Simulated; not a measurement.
Geometry (Å), basis def2-TZVPD:
```xyz
9

C     -0.01425     0.12436     1.95471
C     -0.00757    -0.19118     0.64278
C     -0.00245    -0.56691    -0.56877
C      0.01816     0.29534    -1.79293
H     -0.94021     0.24705     2.51109
H      0.90535     0.22409     2.52601
H      0.03015     1.38656    -1.59636
H      0.89256     0.07549    -2.42067
H     -0.85117     0.09717    -2.43477
```

Output of a run of the program:

```
WARN dft: RAYON_NUM_THREADS=4 ignored (pool sized by the plan → 4); use --threads N
Functional definition: PBE
integrals: 0.07 GiB planned
951 factors; their error is unknown
mean field: 0.76 GiB planned
mean field evaluation 1: about -4214.6454 eV, gradient 5.6e1 eV
mean field evaluation 2: about -4179.0591 eV, gradient 1.1e2 eV
mean field evaluation 4: about -4222.3517 eV, gradient 1.7e1 eV
mean field evaluation 8: about -4223.0642 eV, gradient 2.8e-1 eV
mean field evaluation 16: about -4223.0342 eV, gradient 8.2e-3 eV
mean field -4223.03421420 eV, -155.1936448965 hartree, gradient 3.1e-5 eV, S^2 0.000000; 0 other end points of the search recorded, 0 dependent functions left out
the calculation of the forces begins
reference -4223.03426681 eV, -155.1936468299 hartree; 15, 15 occupied and 178, 178 virtual orbitals, 951 factors
Total energy: -4223.03426681 eV, -155.1936468299 hartree
Atom 0 at    -0.014253     0.124358     1.954707 Å, force    -0.000453     0.021753     0.089497 eV/Å
Atom 1 at    -0.007573    -0.191181     0.642781 Å, force    -0.001554     0.078417     0.312976 eV/Å
Atom 2 at    -0.002453    -0.566907    -0.568771 Å, force     0.003319    -0.134314    -0.617302 eV/Å
Atom 3 at     0.018165     0.295337    -1.792935 Å, force    -0.003774    -0.214403     0.137034 eV/Å
Atom 4 at    -0.940208     0.247046     2.511093 Å, force    -0.251507     0.034492     0.160809 eV/Å
Atom 5 at     0.905354     0.224092     2.526010 Å, force     0.249655     0.028259     0.164860 eV/Å
Atom 6 at     0.030148     1.386557    -1.596359 Å, force     0.002934     0.287052     0.078691 eV/Å
Atom 7 at     0.892562     0.075485    -2.420671 Å, force     0.187250    -0.052949    -0.161775 eV/Å
Atom 8 at    -0.851170     0.097172    -2.434765 Å, force    -0.185870    -0.048308    -0.164791 eV/Å
Dipole moment:     0.006636     0.345089    -0.290053 e Å
```

Problem. Write an input that produces this run.

Solution. This is not unique; one that fits is 
Input:
```yaml
crystal:
  periodic: [false, false, false]
  atoms:
    - {symbol: C, position_ang: [-0.01425270, 0.12435824, 1.95470681]}
    - {symbol: C, position_ang: [-0.00757315, -0.19118066, 0.64278123]}
    - {symbol: C, position_ang: [-0.00245344, -0.56690684, -0.56877122]}
    - {symbol: C, position_ang: [0.01816492, 0.29533709, -1.79293461]}
    - {symbol: H, position_ang: [-0.94020781, 0.24704578, 2.51109267]}
    - {symbol: H, position_ang: [0.90535390, 0.22409239, 2.52600983]}
    - {symbol: H, position_ang: [0.03014765, 1.38655717, -1.59635947]}
    - {symbol: H, position_ang: [0.89256220, 0.07548540, -2.42067109]}
    - {symbol: H, position_ang: [-0.85116970, 0.09717232, -2.43476519]}
basis:
  gaussian:
    orbitals: def2-TZVPD
hamiltonian:
  xc: {name: PBE}
total_charge: -1
output: {forces: true}
```
